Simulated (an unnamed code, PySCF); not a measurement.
Molecule: SF, charge 0, multiplicity 2. 
Coordinates optimised at B3LYP-D3(BJ)/def2-TZVP (unnamed code):
SMILES: [S]F
```xyz
2

S      0.0000     0.0000    -0.5793
F      0.0000     0.0000     1.0299
```
Charge 0, spin multiplicity 2.


Quantity: enthalpy of formation at 298 K (from the atomisation energy, B3LYP-D3(BJ)/def2-TZVP harmonic zero-point and thermal terms from PySCF, and the atoms' enthalpies of formation in the G2/97 table; no spin-orbit terms, and no core term in the frozen-core levels), in eV. Cores are frozen in the correlated levels unless marked. UHF or UKS for open shells. Spin-orbit coupling is left out. Non-relativistic. The coupled-cluster limit lacks core correlation, which all-electron functionals hold. CBS(X,Y): correlation extrapolated as X^-3; Hartree-Fock from the larger set (for Q and 5 zeta extrapolated as (X+1)exp(-9√X)).

| level | program | enthalpy of formation at 298 K (eV) |
|---|---|---|
| HF/STO-3G | unnamed code | 2.84 |

Estimate the value at CCSD(T)/CBS(cc-pV(Q+d)Z,cc-pV(5+d)Z) as computed with the unnamed code.

0.03 eV, so HF/STO-3G differs from it by 2.81 eV.
